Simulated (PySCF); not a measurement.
C3H2ClF.
SMILES: `F[C@@H](C#C)Cl`

Method used: PBE0-D3(BJ)/def2-SVP geometry optimisation, gas phase in PySCF 2.14.0.

Masses are those of the commonest isotopes; rigid-rotor values at the optimised geometry. 

(1) What are A, B and C (MHz)?

(2) What kind of rotor is it?

(3) What does the inertial defect say?

(4) Give the other two planar moments, Paa and Pbb, and the rms extents of the mass along the axes.

(5) Give the coordinates in the principal-axis frame, origin at the centre of mass.

(6) Where do the levels up to J = 4 lie, in cm⁻¹?

(7) Predict some low-J microwave lines.

Results:

(1) Ia = 80.17, Ib = 166.57, Ic = 235.25 u·Å²; 505379 MHz·u·Å²/I gives A = 6304, B = 3034, C = 2148 MHz.

(2) An asymmetric top; Ray's κ = -0.574.

(3) Not planar: Δ = Ic − Ia − Ib = -11.48 u·Å². For a rigid frame Δ = −2 Σ m c², so Σ m c² = 5.74 u·Å² lies off the ab plane: 2.42 from hydrogen and 3.32 from heavier atoms. The atom farthest from that plane is 1.51 Å away.

(4) Paa = Σ m a² = (Ib + Ic − Ia)/2 = 160.83 and Pbb = Σ m b² = (Ia + Ic − Ib)/2 = 74.43 u·Å². With the mass M = 91.98 u, the rms extents √(P/M) along a, b and c are 1.32, 0.90, 0.25 Å.

(5) The sense of each axis is arbitrary; atoms in the order of the calculation.
| atom | mass (u) | a (Å) | b (Å) | c (Å) |
| --- | --- | --- | --- | --- |
| C1 | 12.000 | 2.385 | -0.713 | 0.134 |
| C2 | 12.000 | 1.310 | -0.214 | -0.101 |
| C3 | 12.000 | 0.031 | 0.401 | -0.424 |
| F4 | 18.998 | -0.105 | 1.598 | 0.188 |
| Cl5 | 34.969 | -1.315 | -0.670 | 0.065 |
| H6 | 1.008 | 3.337 | -1.163 | 0.352 |
| H7 | 1.008 | -0.075 | 0.547 | -1.510 |

(6) Above 0(0,0):
J = 1: 1(0,1) 0.1729, 1(1,1) 0.2819, 1(1,0) 0.3115
J = 2: 2(0,2) 0.5134, 2(1,2) 0.5981, 2(1,1) 0.6868, 2(2,1) 1.0140, 2(2,0) 1.0192
J = 3: 3(0,3) 1.0120, 3(1,3) 1.0694, 3(1,2) 1.2461, 3(2,2) 1.5326, 3(2,1) 1.5577, 3(3,1) 2.1548, 3(3,0) 2.1554
J = 4: 4(0,4) 1.6588, 4(1,4) 1.6928, 4(1,3) 1.9842, 4(2,3) 2.2199, 4(2,2) 2.2898, 4(3,2) 2.8552, 4(3,1) 2.8593, 4(4,1) 3.7143, 4(4,0) 3.7143

(7) The dipole components are |μa| = 1.56 D, |μb| = 0.62 D, |μc| = 1.07 D. The squared components, which scale the intensities, stand as 1.00 : 0.16 : 0.47 (a : b : c). Some lines, for components of 0.1 D or more:

```json
{"type": "a", "branch": "Q", "J(Ka,Kc)": "3(2,1) ← 3(2,2)", "MHz": "754", "lower level (cm⁻¹)": "1.533"}
{"type": "a", "branch": "Q", "J(Ka,Kc)": "1(1,0) ← 1(1,1)", "MHz": "886", "lower level (cm⁻¹)": "0.282"}
{"type": "c", "branch": "Q", "J(Ka,Kc)": "2(1,2) ← 2(0,2)", "MHz": "2541", "lower level (cm⁻¹)": "0.513"}
{"type": "b", "branch": "R", "J(Ka,Kc)": "4(2,2) ← 3(3,1)", "MHz": "4045", "lower level (cm⁻¹)": "2.155"}
{"type": "b", "branch": "Q", "J(Ka,Kc)": "1(1,0) ← 1(0,1)", "MHz": "4156", "lower level (cm⁻¹)": "0.173"}
{"type": "b", "branch": "R", "J(Ka,Kc)": "3(1,2) ← 2(2,1)", "MHz": "6958", "lower level (cm⁻¹)": "1.014"}
{"type": "c", "branch": "Q", "J(Ka,Kc)": "3(2,2) ← 3(1,2)", "MHz": "8589", "lower level (cm⁻¹)": "1.246"}
{"type": "a", "branch": "Q", "J(Ka,Kc)": "4(1,3) ← 4(1,4)", "MHz": "8737", "lower level (cm⁻¹)": "1.693"}
{"type": "c", "branch": "Q", "J(Ka,Kc)": "2(2,1) ← 2(1,1)", "MHz": "9810", "lower level (cm⁻¹)": "0.687"}
{"type": "b", "branch": "Q", "J(Ka,Kc)": "2(2,0) ← 2(1,1)", "MHz": "9966", "lower level (cm⁻¹)": "0.687"}
{"type": "b", "branch": "R", "J(Ka,Kc)": "4(1,3) ← 3(2,2)", "MHz": "13540", "lower level (cm⁻¹)": "1.533"}
{"type": "a", "branch": "R", "J(Ka,Kc)": "3(1,3) ← 2(1,2)", "MHz": "14128", "lower level (cm⁻¹)": "0.598"}
{"type": "a", "branch": "R", "J(Ka,Kc)": "3(0,3) ← 2(0,2)", "MHz": "14950", "lower level (cm⁻¹)": "0.513"}
{"type": "c", "branch": "R", "J(Ka,Kc)": "2(1,1) ← 1(0,1)", "MHz": "15406", "lower level (cm⁻¹)": "0.173"}
{"type": "b", "branch": "R", "J(Ka,Kc)": "4(0,4) ← 3(1,3)", "MHz": "17670", "lower level (cm⁻¹)": "1.069"}
{"type": "b", "branch": "Q", "J(Ka,Kc)": "4(3,2) ← 4(2,3)", "MHz": "19045", "lower level (cm⁻¹)": "2.220"}
{"type": "b", "branch": "R", "J(Ka,Kc)": "4(1,4) ← 3(0,3)", "MHz": "20409", "lower level (cm⁻¹)": "1.012"}
{"type": "a", "branch": "R", "J(Ka,Kc)": "4(2,2) ← 3(2,1)", "MHz": "21945", "lower level (cm⁻¹)": "1.558"}
{"type": "a", "branch": "R", "J(Ka,Kc)": "4(1,3) ← 3(1,2)", "MHz": "22130", "lower level (cm⁻¹)": "1.246"}
{"type": "b", "branch": "R", "J(Ka,Kc)": "3(2,2) ← 2(1,1)", "MHz": "25357", "lower level (cm⁻¹)": "0.687"}
{"type": "c", "branch": "Q", "J(Ka,Kc)": "4(4,1) ← 4(3,1)", "MHz": "25633", "lower level (cm⁻¹)": "2.859"}
{"type": "c", "branch": "R", "J(Ka,Kc)": "3(2,1) ← 2(1,1)", "MHz": "26111", "lower level (cm⁻¹)": "0.687"}
{"type": "b", "branch": "R", "J(Ka,Kc)": "3(2,1) ← 2(1,2)", "MHz": "28769", "lower level (cm⁻¹)": "0.598"}
{"type": "c", "branch": "R", "J(Ka,Kc)": "4(2,2) ← 3(1,2)", "MHz": "31289", "lower level (cm⁻¹)": "1.246"}
{"type": "c", "branch": "R", "J(Ka,Kc)": "4(2,3) ← 3(1,3)", "MHz": "34493", "lower level (cm⁻¹)": "1.069"}
{"type": "c", "branch": "R", "J(Ka,Kc)": "4(3,2) ← 3(2,2)", "MHz": "39652", "lower level (cm⁻¹)": "1.533"}
{"type": "b", "branch": "R", "J(Ka,Kc)": "4(3,1) ← 3(2,2)", "MHz": "39773", "lower level (cm⁻¹)": "1.533"}
```

No frequency check. Constants of a rigid frame at the computed geometry: no zero-point averaging, no centrifugal distortion. Quadrupole hyperfine structure (35Cl) is left out.

Time: 15 s wall. Hardware: one thread of an Arm Neoverse V2, no GPU, shared host. That covers the optimisation of the geometry.
